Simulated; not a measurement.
```yaml
crystal:
  periodic: [false, false, false]
  atoms:
    - {symbol: C, position_ang: [-1.819517, 0.662098, -1.412957]}
    - {symbol: C, position_ang: [-0.831801, 0.301686, -0.646300]}
    - {symbol: C, position_ang: [0.157772, -0.059605, 0.122214]}
    - {symbol: C, position_ang: [0.832641, 0.914093, 1.044201]}
    - {symbol: C, position_ang: [0.675331, -1.468762, 0.126507]}
    - {symbol: H, position_ang: [-2.850237, 0.600021, -1.075892]}
    - {symbol: H, position_ang: [-1.649065, 1.038076, -2.417668]}
    - {symbol: H, position_ang: [0.757408, 0.573193, 2.082103]}
    - {symbol: H, position_ang: [0.391776, 1.907776, 0.972860]}
    - {symbol: H, position_ang: [1.899318, 0.988313, 0.808010]}
    - {symbol: H, position_ang: [0.593850, -1.903188, 1.128380]}
    - {symbol: H, position_ang: [1.735905, -1.487606, -0.145415]}
    - {symbol: H, position_ang: [0.127216, -2.100993, -0.571144]}
basis:
  gaussian: {orbitals: cc-pVTZ}
magnetization: {spin_polarized: true, initial_magnetization: 2}
hamiltonian: {xc: {name: wPBEh}}
accuracy: high
output: {forces: true}
```

```sh
$ dft run in.yaml --threads 4 --pin off --events-out ev --progress --plain --max-ram 10444MiB
```

Shortened log:

```
Functional definition: wPBEh
4726 factors; integrals over basis functions are off by at most 1.7e-8 eV
119 factors; integrals over basis functions are off by at most 1.4e-9 eV
mean field evaluation 1: about -5292.8350 eV, gradient 5.0e1 eV
mean field evaluation 2: about -5277.3968 eV, gradient 6.4e1 eV
mean field evaluation 4: about -5304.1120 eV, gradient 6.2e0 eV
mean field evaluation 8: about -5304.5133 eV, gradient 7.9e-1 eV
mean field evaluation 16: about -5304.7647 eV, gradient 2.1e0 eV
mean field evaluation 32: about -5305.1179 eV, gradient 1.2e0 eV
mean field -5305.23248050 eV, -194.9636976425 hartree, gradient 1.9e-8 eV, S^2 2.016048; 2 other end points of the search recorded, 0 dependent functions left out
reference -5305.23248536 eV, -194.9636978213 hartree; 20, 18 occupied and 242, 244 virtual orbitals, 4726 factors
Total energy: -5305.23248536 eV, -194.9636978213 hartree
Atom 0 at    -1.819517     0.662098    -1.412957 Å, force     1.465374    -0.535042     1.138529 eV/Å
Atom 1 at    -0.831801     0.301686    -0.646300 Å, force    -8.212979     2.999220    -6.380326 eV/Å
Atom 2 at     0.157772    -0.059605     0.122214 Å, force     7.852332    -2.866774     6.097728 eV/Å
Atom 3 at     0.832641     0.914093     1.044201 Å, force    -0.424713    -0.353015    -0.497889 eV/Å
Atom 4 at     0.675331    -1.468762     0.126507 Å, force    -0.361279     0.640069    -0.112386 eV/Å
Atom 5 at    -2.850237     0.600021    -1.075892 Å, force    -0.620140     0.079491    -0.106802 eV/Å
Atom 6 at    -1.649065     1.038076    -2.417668 Å, force    -0.223074     0.227919    -0.547055 eV/Å
Atom 7 at     0.757408     0.573193     2.082103 Å, force     0.069403     0.021981     0.183732 eV/Å
Atom 8 at     0.391776     1.907776     0.972860 Å, force     0.027675    -0.001415     0.024324 eV/Å
Atom 9 at     1.899318     0.988313     0.808010 Å, force     0.177114     0.060970     0.064274 eV/Å
Atom 10 at     0.593850    -1.903188     1.128380 Å, force     0.058455    -0.147621     0.118943 eV/Å
Atom 11 at     1.735905    -1.487606    -0.145415 Å, force     0.165133    -0.107409    -0.000934 eV/Å
Atom 12 at     0.127216    -2.100993    -0.571144 Å, force     0.026699    -0.018374     0.017860 eV/Å
Dipole moment:     0.167440    -0.061140     0.130063 e Å
```

Run time 39 s (4 threads of an Arm Neoverse V1 on a shared host); peak host memory 2.3 GiB.
